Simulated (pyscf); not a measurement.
F–C•(F)–O–SiH₃ (SMILES F[C](F)O[SiH3]) + HF (SMILES F) → HO–SiH₃ (SMILES O[SiH3]) + F–C•(F)–F (SMILES F[C](F)F) (four-centre exchange; doublet surface; C–O, F–H broken, H–O, C–F formed). Structures and frequencies: ωB97X-D3(BJ)/def2-SVP in PySCF. Energies in kcal/mol from the separated reactants.

```tsv
level	barrier	reaction energy
ωB97X-D3(BJ)/def2-TZVP	62.9	+3.7
r²SCAN/def2-TZVP	(withheld)	(withheld)
B3LYP-D3(BJ)/def2-TZVP	58.7	+3.5
PBE0-D3(BJ)/def2-TZVP	62.0	+3.2
M06-2X/def2-TZVP	66.4	+4.0
HF/def2-TZVP	(withheld)	+1.2
```

Fill in the missing entries.


- r²SCAN/def2-TZVP, barrier: 56.0
- r²SCAN/def2-TZVP, reaction energy: +2.1
- HF/def2-TZVP, barrier: 85.9

The functionals in the table span 10.4 kcal/mol in this barrier, from r²SCAN to M06-2X. On the reactant side the descent ends in a complex (not fully relaxed), 4.2 kcal/mol under the separated species and 67.1 kcal/mol under the saddle at ωB97X-D3(BJ)/def2-TZVP. The same reactants have a lower exit, to O=C(F)–F + SiH₃• + HF (no saddle counted: cutting one bond, which may have a small barrier of its own, costs +22.4 kcal/mol at ωB97M-D3(BJ), against +61.1 kcal/mol here). One saddle was located; it need not be the lowest between these sides.
